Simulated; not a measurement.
`CSCCS` and `C=CCCS` differ in one atom or group.

PBE0-D4/def2-TZVP geometries, multiplicity 1. Each molecule was computed in one conformer, which needn't be the lowest.

```json
{"property": "HOMO energy (PBE0/def2-TZVPP) / eV", "`CSCCS`": "-6.55"}
{"property": "HOMO energy (PBE/def2-TZVPP) / eV", "`CSCCS`": "-5.35"}
{"property": "LUMO energy (ωB97M-V/def2-TZVPP) / eV", "`CSCCS`": "2.32"}
{"property": "size of the dipole moment (B3LYP/def2-TZVPP) / D", "`CSCCS`": "2.42"}
{"property": "LUMO energy (PBE0/def2-TZVPP) / eV", "`CSCCS`": "0.70"}
{"property": "HOMO–LUMO gap (PBE/def2-TZVPP) / eV", "`CSCCS`": "5.16"}
```

Task: What does the change do to each property? (An estimate is asked.)

Result: Computed: 
```tsv
property	`C=CCCS`	shift
HOMO energy (PBE0/def2-TZVPP) / eV	-6.73	-0.18
HOMO energy (PBE/def2-TZVPP) / eV	-5.48	-0.13
LUMO energy (ωB97M-V/def2-TZVPP) / eV	2.16	-0.16
size of the dipole moment (B3LYP/def2-TZVPP) / D	1.70	-0.72
LUMO energy (PBE0/def2-TZVPP) / eV	0.09	-0.61
HOMO–LUMO gap (PBE/def2-TZVPP) / eV	4.55	-0.61
```

With PBE0 the HOMO falls by 0.18 eV and the LUMO falls by 0.61 eV, so the gap narrows by about 0.43 eV. PBE moves the HOMO by -0.13 eV and ωB97M-V by -0.23 eV. Dipoles are sizes alone; their direction can turn.

Positive LUMOs are unbound, so they and the gaps depend on the basis.

B3LYP here is the variant with VWN-RPA as its local correlation; programs differ in this.

Wall times of runs on species here (13 atoms): PBE0-D4/def2-TZVPP single point (2 runs), 1.9 to 3.6 s each; B97M-V/def2-TZVPP single point, 4.1 s; wB97M-V/def2-TZVPP single point (2 runs), 6 to 14 s each; PBE0-D4/def2-TZVP relaxation (2 runs), 16 to 29 s each; PBE0-D4/def2-TZVP vibrational analysis, 1.7 min. They ran on 4 threads of AMD EPYC 9R45 or Arm Neoverse V1. The hosts were shared, so the times are rough. The program was a development build.
